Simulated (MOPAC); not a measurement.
# C3H3N3 (1,3,5-triazine) at 6 levels

Aim: a comparison of 6 runs (PM3, PM6, PM6-ORG, PM7) of C3H3N3 (1,3,5-triazine). 

The results are computed with MOPAC 23.2.5.

6 further runs of the same task are left out: 3 that didn't finish, 3 set aside as unsound or not needed.

## Step 1: The structure to begin with

C3H3N3: 9 atoms, total charge 0, spin state singlet. SMILES: `c1ncncn1`. Geometry: relaxed at GFN2-xTB.

Bond lengths: C1–N2 1.322 Å, N2–C3 1.322 Å, C3–N4 1.322 Å, N4–C5 1.322 Å, C1–N6 1.322 Å, C5–N6 1.322 Å, C1–H7 1.083 Å, C3–H8 1.083 Å, C5–H9 1.083 Å. Some angles: C1–N2–C3 114.8°, N2–C1–N6 125.2°, N2–C3–N4 125.2°, C3–N4–C5 114.8°, N4–C5–N6 125.2°, C1–N6–C5 114.8°, N2–C1–H7 117.4°, N6–C1–H7 117.4°, N2–C3–H8 117.4°, N4–C3–H8 117.4°.

## Step 2: Energy and forces at PM3 (run 1)

File job.mop:

```
DISP BONDS GRADIENTS 1SCF PM3 AUX(PRECISION=6) T=10M THREADS=1
C3H3N3 gradient

C      0.985250 +1     0.343260 +1    -0.751940 +1
N      0.574610 +1    -0.911470 +1    -0.822830 +1
C     -0.439880 +1    -1.208230 +1    -0.028220 +1
N     -1.038010 +1    -0.362240 +1     0.793150 +1
C     -0.544270 +1     0.864390 +1     0.781360 +1
N      0.463950 +1     1.273510 +1     0.030200 +1
H      1.814340 +1     0.633060 +1    -1.385380 +1
H     -0.811590 +1    -2.224970 +1    -0.053710 +1
H     -1.004390 +1     1.592690 +1     1.437370 +1
```

The run is started by

```console
$ mopac job.mop
```

job.out:

```text
MOPAC v23.2.5
PM3 CALCULATION RESULTS
[...]
           Empirical Formula: C3 H3 N3  =     9 atoms
      MOLECULAR POINT GROUP   :   D3h
[...]
     SCF FIELD WAS ACHIEVED
[...]
                              SUM =         56.67381 KCAL/MOL = FINAL HEAT OF FORMATION
          TOTAL ENERGY            =       -887.00341 EV
          ELECTRONIC ENERGY       =      -3344.70414 EV
          CORE-CORE REPULSION     =       2457.70073 EV
          COSMO AREA              =        106.08 SQUARE ANGSTROMS
          COSMO VOLUME            =         92.96 CUBIC ANGSTROMS
          GRADIENT NORM           =        177.37592          =       59.12531 PER ATOM
          IONIZATION POTENTIAL    =         10.981052 EV
          HOMO LUMO ENERGIES (EV) =        -10.981 -0.773
          NO. OF FILLED LEVELS    =         15
          MOLECULAR WEIGHT        =         81.0768         POINT GROUP:  D3h
[...]
                             CARTESIAN COORDINATES
   1    C        0.985250000     0.343260000    -0.751940000
   2    N        0.574610000    -0.911470000    -0.822830000
   3    C       -0.439880000    -1.208230000    -0.028220000
   4    N       -1.038010000    -0.362240000     0.793150000
   5    C       -0.544270000     0.864390000     0.781360000
   6    N        0.463950000     1.273510000     0.030200000
   7    H        1.814340000     0.633060000    -1.385380000
   8    H       -0.811590000    -2.224970000    -0.053710000
   9    H       -1.004390000     1.592690000     1.437370000
           Empirical Formula: C3 H3 N3  =     9 atoms
      MOLECULAR POINT GROUP   :   D3h
[...]
              NET ATOMIC CHARGES AND DIPOLE CONTRIBUTIONS
  ATOM NO.   TYPE          CHARGE      No. of ELECS.   s-Pop       p-Pop
    1          C          -0.009774        4.0098     1.22037     2.78940
    2          N          -0.121470        5.1215     1.62929     3.49218
    3          C          -0.009753        4.0098     1.22036     2.78939
    4          N          -0.121529        5.1215     1.62930     3.49223
    5          C          -0.009757        4.0098     1.22034     2.78941
    6          N          -0.121559        5.1216     1.62938     3.49218
    7          H           0.131280        0.8687     0.86872
    8          H           0.131291        0.8687     0.86871
    9          H           0.131270        0.8687     0.86873
 DIPOLE           X         Y         Z       TOTAL
 POINT-CHG.    -0.001    -0.000    -0.002     0.002
 HYBRID         0.001    -0.000     0.001     0.001
 SUM           -0.001    -0.000    -0.001     0.001
[...]
 * JOB ENDED NORMALLY *
[...]
```

It took 0.04 s on 1 thread of Arm Neoverse N1, shared host.

## Step 3: Energy and forces at PM6 (run 2)

File calc.mop:

```
PM6 1SCF BONDS GRADIENTS DISP AUX(PRECISION=6) THREADS=1
C3H3N3, PM6

C      0.985250 1     0.343260 1    -0.751940 1
N      0.574610 1    -0.911470 1    -0.822830 1
C     -0.439880 1    -1.208230 1    -0.028220 1
N     -1.038010 1    -0.362240 1     0.793150 1
C     -0.544270 1     0.864390 1     0.781360 1
N      0.463950 1     1.273510 1     0.030200 1
H      1.814340 1     0.633060 1    -1.385380 1
H     -0.811590 1    -2.224970 1    -0.053710 1
H     -1.004390 1     1.592690 1     1.437370 1
```

The run is started by

```console
$ mopac calc.mop
```

calc.out:

```text
MOPAC v23.2.5
PM6 CALCULATION RESULTS
[...]
           Empirical Formula: C3 H3 N3  =     9 atoms
      MOLECULAR POINT GROUP   :   D3h
[...]
     SCF FIELD WAS ACHIEVED
[...]
                              SUM =         71.29916 KCAL/MOL = FINAL HEAT OF FORMATION
          TOTAL ENERGY            =       -944.81810 EV
          ELECTRONIC ENERGY       =      -3475.35640 EV
          CORE-CORE REPULSION     =       2530.53830 EV
          COSMO AREA              =        106.08 SQUARE ANGSTROMS
          COSMO VOLUME            =         92.96 CUBIC ANGSTROMS
          GRADIENT NORM           =        186.99685          =       62.33228 PER ATOM
          IONIZATION POTENTIAL    =         10.966410 EV
          HOMO LUMO ENERGIES (EV) =        -10.966 -1.058
          NO. OF FILLED LEVELS    =         15
          MOLECULAR WEIGHT        =         81.0768         POINT GROUP:  D3h
[...]
                             CARTESIAN COORDINATES
   1    C        0.985250000     0.343260000    -0.751940000
   2    N        0.574610000    -0.911470000    -0.822830000
   3    C       -0.439880000    -1.208230000    -0.028220000
   4    N       -1.038010000    -0.362240000     0.793150000
   5    C       -0.544270000     0.864390000     0.781360000
   6    N        0.463950000     1.273510000     0.030200000
   7    H        1.814340000     0.633060000    -1.385380000
   8    H       -0.811590000    -2.224970000    -0.053710000
   9    H       -1.004390000     1.592690000     1.437370000
           Empirical Formula: C3 H3 N3  =     9 atoms
      MOLECULAR POINT GROUP   :   D3h
[...]
              NET ATOMIC CHARGES AND DIPOLE CONTRIBUTIONS
  ATOM NO.   TYPE          CHARGE      No. of ELECS.   s-Pop       p-Pop
    1          C           0.164808        3.8352     1.10935     2.72584
    2          N          -0.364952        5.3650     1.70431     3.66064
    3          C           0.164852        3.8351     1.10934     2.72580
    4          N          -0.365000        5.3650     1.70432     3.66069
    5          C           0.164818        3.8352     1.10932     2.72586
    6          N          -0.364996        5.3650     1.70440     3.66060
    7          H           0.200162        0.7998     0.79984
    8          H           0.200163        0.7998     0.79984
    9          H           0.200146        0.7999     0.79985
 DIPOLE           X         Y         Z       TOTAL
 POINT-CHG.    -0.002     0.000    -0.002     0.002
 HYBRID         0.001    -0.000     0.001     0.001
 SUM           -0.001    -0.000    -0.001     0.001
[...]
 * JOB ENDED NORMALLY *
[...]
```

It took 0.04 s on 1 thread of Arm Neoverse N1, shared host.

Runs 3 to 4 aren't shown in full; the table further down has their settings and results.

## Step 4: Energy and gradient at PM7 (run 5)

File job.mop:

```
PM7 1SCF DISP GRADIENTS BONDS AUX(PRECISION=9) THREADS=1
C3H3N3, PM7

C 0.985250 1 0.343260 1 -0.751940 1
N 0.574610 1 -0.911470 1 -0.822830 1
C -0.439880 1 -1.208230 1 -0.028220 1
N -1.038010 1 -0.362240 1 0.793150 1
C -0.544270 1 0.864390 1 0.781360 1
N 0.463950 1 1.273510 1 0.030200 1
H 1.814340 1 0.633060 1 -1.385380 1
H -0.811590 1 -2.224970 1 -0.053710 1
H -1.004390 1 1.592690 1 1.437370 1
```

The run is started by

```console
$ mopac job.mop
```

job.out:

```text
MOPAC v23.2.5
PM7 CALCULATION RESULTS
[...]
           Empirical Formula: C3 H3 N3  =     9 atoms
      MOLECULAR POINT GROUP   :   D3h
[...]
     SCF FIELD WAS ACHIEVED
[...]
                              SUM =         57.27855 KCAL/MOL = FINAL HEAT OF FORMATION
          TOTAL ENERGY            =       -966.53378 EV
          ELECTRONIC ENERGY       =      -3460.41469 EV
          CORE-CORE REPULSION     =       2493.88091 EV
          COSMO AREA              =        106.08 SQUARE ANGSTROMS
          COSMO VOLUME            =         92.96 CUBIC ANGSTROMS
          GRADIENT NORM           =        147.17605          =       49.05868 PER ATOM
          IONIZATION POTENTIAL    =         11.242388 EV
          HOMO LUMO ENERGIES (EV) =        -11.242 -1.126
          NO. OF FILLED LEVELS    =         15
          MOLECULAR WEIGHT        =         81.0768         POINT GROUP:  D3h
[...]
                             CARTESIAN COORDINATES
   1    C        0.985250000     0.343260000    -0.751940000
   2    N        0.574610000    -0.911470000    -0.822830000
   3    C       -0.439880000    -1.208230000    -0.028220000
   4    N       -1.038010000    -0.362240000     0.793150000
   5    C       -0.544270000     0.864390000     0.781360000
   6    N        0.463950000     1.273510000     0.030200000
   7    H        1.814340000     0.633060000    -1.385380000
   8    H       -0.811590000    -2.224970000    -0.053710000
   9    H       -1.004390000     1.592690000     1.437370000
           Empirical Formula: C3 H3 N3  =     9 atoms
      MOLECULAR POINT GROUP   :   D3h
[...]
              NET ATOMIC CHARGES AND DIPOLE CONTRIBUTIONS
  ATOM NO.   TYPE          CHARGE      No. of ELECS.   s-Pop       p-Pop
    1          C           0.236039        3.7640     1.09867     2.66529
    2          N          -0.441378        5.4414     1.74423     3.69715
    3          C           0.236085        3.7639     1.09866     2.66525
    4          N          -0.441427        5.4414     1.74423     3.69720
    5          C           0.236048        3.7640     1.09864     2.66531
    6          N          -0.441410        5.4414     1.74430     3.69711
    7          H           0.205351        0.7946     0.79465
    8          H           0.205354        0.7946     0.79465
    9          H           0.205336        0.7947     0.79466
 DIPOLE           X         Y         Z       TOTAL
 POINT-CHG.    -0.001     0.000    -0.002     0.002
 HYBRID         0.001    -0.000     0.001     0.001
 SUM           -0.001    -0.000    -0.001     0.001
[...]
 * JOB ENDED NORMALLY *
[...]
```

It took 0.04 s on 1 thread of Arm Neoverse N1, shared host.

## Step 5: The energy at PM7 (COSMO toluene) (run 6)

File run.py:

```python
from ase.calculators.mopac import MOPAC
from ase import Atoms

atoms = Atoms(
    ['C', 'N', 'C', 'N', 'C', 'N', 'H', 'H', 'H'],
    positions=[
        [0.985250, 0.343260, -0.751940],
        [0.574610, -0.911470, -0.822830],
        [-0.439880, -1.208230, -0.028220],
        [-1.038010, -0.362240, 0.793150],
        [-0.544270, 0.864390, 0.781360],
        [0.463950, 1.273510, 0.030200],
        [1.814340, 0.633060, -1.385380],
        [-0.811590, -2.224970, -0.053710],
        [-1.004390, 1.592690, 1.437370],
    ],
)
mopac = MOPAC(label="job", method="PM7", task="1SCF GRADIENTS ITRY=80 CAMP-KING EPS=2.37 BONDS DAMP=1.0 PL AUX(PRECISION=6) THREADS=1", relscf=1)
atoms.calc = mopac
e = atoms.get_potential_energy()
print("E =", round(e, 6), "eV")
print("forces (eV/A):")
for sym, f in zip(atoms.get_chemical_symbols(), atoms.get_forces()):
    print(f"{sym:2s} {f[0]:10.5f} {f[1]:10.5f} {f[2]:10.5f}")
print("dipole (e A):", atoms.get_dipole_moment().round(4))
homo, lumo = mopac.get_homo_lumo_levels()
print(f"HOMO {homo:.3f} eV, LUMO {lumo:.3f} eV, gap {lumo - homo:.3f} eV")
print("heat of formation (kcal/mol): %.4f" % (mopac.get_final_heat_of_formation() / 0.0433641153))
```

The run is started by

```console
$ export ASE_MOPAC_COMMAND="mopac PREFIX.mop > /dev/null 2>&1"
$ python run.py
```

The program printed:

```text
E = 2.280275 eV
forces (eV/A):
C     2.28125    0.80696   -1.74147
N     0.86746   -1.37771   -1.23520
C    -1.02211   -2.79881   -0.07765
N    -1.56587   -0.54673    1.20112
C    -1.27018    2.00777    1.80185
N     0.70447    1.91209    0.04460
H     0.70211    0.24233   -0.53647
H    -0.31105   -0.86211   -0.01803
H    -0.38610    0.61621    0.56123
dipole (e A): [ 0.      0.0004 -0.0002]
HOMO -11.335 eV, LUMO -1.100 eV, gap 10.235 eV
heat of formation (kcal/mol): 52.5844
```

The calculator wrote job.mop:

```
PM7 1SCF GRADIENTS ITRY=80 CAMP-KING EPS=2.37 BONDS DAMP=1.0 PL AUX(PRECISION=6) THREADS=1 DISP RELSCF=1 
Title: ASE calculation

 C  0.98525 1 0.34326 1 -0.75194 1
 N  0.57461 1 -0.91147 1 -0.82283 1
 C  -0.43988 1 -1.20823 1 -0.02822 1
 N  -1.03801 1 -0.36224 1 0.79315 1
 C  -0.54427 1 0.86439 1 0.78136 1
 N  0.46395 1 1.27351 1 0.0302 1
 H  1.81434 1 0.63306 1 -1.38538 1
 H  -0.81159 1 -2.22497 1 -0.05371 1
 H  -1.00439 1 1.59269 1 1.43737 1
```

It took 0.28 s on 1 thread of Arm Neoverse N1, shared host.

## Step 6: All runs side by side

```csv
run,level,task,keywords,heat of formation (kcal/mol),dipole moment (D),HOMO energy (eV),LUMO energy (eV),wall time
1,PM3,gradient,BONDS DISP,56.67,0.00,-10.98,-0.77,0.04 s
2,PM6,gradient,BONDS DISP,71.30,0.00,-10.97,-1.06,0.04 s
3,PM6-ORG,gradient,BONDS DISP,55.65,0.00,-10.66,-0.91,0.04 s
4,PM6-ORG (COSMO toluene),energy,DISP,52.91,0.00,-10.73,-0.90,0.28 s
5,PM7,gradient,BONDS DISP,57.28,0.00,-11.24,-1.13,0.04 s
6,PM7 (COSMO toluene),energy,BONDS CAMP-KING PL,52.58,0.00,-11.34,-1.10,0.28 s
```

## Step 7: Summary of results

| quantity | value |
| --- | --- |
| run 6: total energy | -35.52694 Eh |
| run 6: dipole moment | 0.00 D |
| run 6: HOMO energy | -11.34 eV |
| run 6: LUMO energy | -1.10 eV |
| run 6: HOMO–LUMO gap | 10.24 eV |
| run 6: dispersion energy | -1.43 kJ/mol |
| run 6: heat of formation at this unrelaxed shape | 52.6 kcal/mol |
| run 6: largest force on an atom | 2.982 eV/Å |

The HOMO–LUMO gap runs from 9.75 eV (PM6-ORG) to 10.24 eV (PM7). The two ends differ in method and solvent. Force-field and semi-empirical energies have zeros of their own, so their totals don't compare. All runs together took 0.72 s, the longest 0.28 s.
